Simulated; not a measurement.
Ideal-gas functions of ClH4Si2 (`[SiH2][SiH2]Cl`) radical at 600 K and 1 bar, from a frequency run at PBE0-D4/def2-TZVP.

Molar mass 95.66 g/mol, point group C1 (symmetry number 1), electronic degeneracy 2, moments of inertia 44.196, 216.983, 252.713 u Å². Harmonic wavenumbers (cm⁻¹, unscaled): 93, 136, 376, 420, 491, 548, 565, 690, 808, 898, 942, 2202, 2214, 2229, 2236.

Use S(trans) = R[1.5 ln M + 2.5 ln T − 1.1517]; rotational temperatures θ = 24.2544 K / I; S(rot) = R[ln(√π/σ · √(T³/θAθBθC)) + 1.5]; for each mode x = 1.438777 ν̃/T, S = R[x/(eˣ − 1) − ln(1 − e⁻ˣ)] and H = RT x/(eˣ − 1); 1 cm⁻¹ = 0.0119627 kJ/mol; R = 8.31446 J/(mol·K).

Q: By hand: the entropy, in J/(mol·K).

A: Translation 180.3. Rotation: θ = 0.5488, 0.1118, 0.096 K, giving 118.4. Vibration, mode by mode: 20.81, 17.67, 9.45, 8.60, 7.42, 6.62, 6.40, 5.02, 4.00, 3.38, 3.11, 0.27, 0.26, 0.25, 0.25, in all 93.5. Electronic 5.8. Sum 398.0 J/(mol·K).

Q: By hand: H − E and G − E in kJ/mol, counted from the electronic energy.

A: Zero-point energy ½ × 14848 × 0.0119627 = 88.8; thermal vibration 28.8; translation, rotation and pV give 4 RT = 20.0. H − E = 137.6 kJ/mol, and G − E = 137.6 − 600 × 398.0/1000 = -101.2 kJ/mol.

Vibration gives 23 % of the entropy, 38.5 J/(mol·K) of it from the modes under 150 cm⁻¹: soft modes count most, and the harmonic formula is weakest for them. The sum counts one conformer and one mirror image; others add a mixing term.

Wall-clock times of runs on this molecule (7 atoms): PBE0-D4/def2-TZVP relaxation, 27 s; PBE0-D4/def2-TZVP vibrational analysis, 1.7 min. They ran on 2 threads (processor not recorded). The program was a development build.
